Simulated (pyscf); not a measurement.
6 gas-phase steps of one pattern: hydrogen abstraction on the doublet surface, H–H broken and H–O or H–S formed. Structures and frequencies: ωB97X-D3(BJ)/def2-SVP in PySCF. Electronic energies in kcal/mol, from the separated reactants; ΔE‡ and ΔE at ωB97M-D3(BJ)/def2-TZVP. Rows were drawn at random from the steps of this pattern with a verified saddle, stable references and no exit in the data more than 5 kcal/mol lower.

```json
[
 {"row": "1", "step": "•O–Si(OH)(OH)–OH + H₂ → HO–Si(OH)(OH)–OH + H•", "ΔE": "-17.9", "ΔE‡": "3.3"},
 {"row": "2", "step": "H₃C–Si(O•)(OH)–OH + H₂ -> H₃C–Si(OH)(OH)–OH + H•", "ΔE": "-16.4", "ΔE‡": "3.8"},
 {"row": "3", "step": "•O–Ga(F)–F + H₂ → HO–Ga(F)–F + H•", "ΔE": "-16.2", "ΔE‡": "2.3"},
 {"row": "4", "step": "•O–Sn(Cl)(Cl)–Cl + H₂ -> HO–Sn(Cl)(Cl)–Cl + H•", "ΔE": "-16.0", "ΔE‡": "2.0"},
 {"row": "5", "step": "•S–Sn(Cl)(Cl)–Cl + H₂ → HS–Sn(Cl)(Cl)–Cl + H•", "ΔE": "+12.7", "ΔE‡": "16.2"},
 {"row": "6", "step": "•S–Ga(Cl)–Cl + H₂ → HS–Ga(Cl)–Cl + H•", "ΔE": "+13.1", "ΔE‡": "?"}
]
```

**Question.** Fit ΔE‡ = a + b·ΔE to the other rows and predict row 6.

**Answer.** Over the 5 complete rows the means are -10.8 (ΔE) and 5.5 (ΔE‡); least squares gives b = 0.45 and a = 10.4 kcal/mol, with residuals of 0.9 kcal/mol (root mean square; largest 1.2, row 4). For row 6: 10.4 + 0.45 × (+13.1) = 16.3 kcal/mol, an extrapolation. The computed barrier is 16.7 kcal/mol, 0.4 over the line. The slope rests almost wholly on row 5, the only other H–S step: the four H–O rows are bunched in ΔE and show no such trend among themselves, so the small residuals don't test the line. Each barrier is that of the saddle found. Elements up to Kr have no core potential and no relativistic terms here. Elements past Kr carry the def2 core potentials, without spin-orbit coupling.
